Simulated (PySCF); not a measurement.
Gas-phase reaction: 2 CCl₄ + 3 C₃H₅ (allyl) = 4 t-C₂H₂Cl₂ + C₃H₇ (n-propyl)

Energies from PySCF, thermal terms from the rigid-rotor harmonic-oscillator model, ideal gas at 1 bar. † marks an energy on the PBE0/def2-TZVP geometry and frequencies; other levels use their own. Open shells (unrestricted): C₃H₅ (allyl) (multiplicity 2), C₃H₇ (n-propyl) (multiplicity 2); the rest are closed-shell singlets. Warning, spin contamination: C₃H₅ (allyl) (HF/def2-TZVP†).

HF/def2-TZVP† gives ΔH°(298 K) = -105 kJ.

What do ωB97M-V/def2-TZVP†, PBE0/def2-TZVP, ωB97X-V/def2-TZVP† give?

ωB97M-V/def2-TZVP†: -201 kJ; PBE0/def2-TZVP: -204 kJ; ωB97X-V/def2-TZVP†: -203 kJ. For scale, ΔH°(298 K) is -105 kJ at this level, -201 kJ at ωB97M-V/def2-TZVP†, and runs from -300 to -105 kJ over the 19 levels computed.
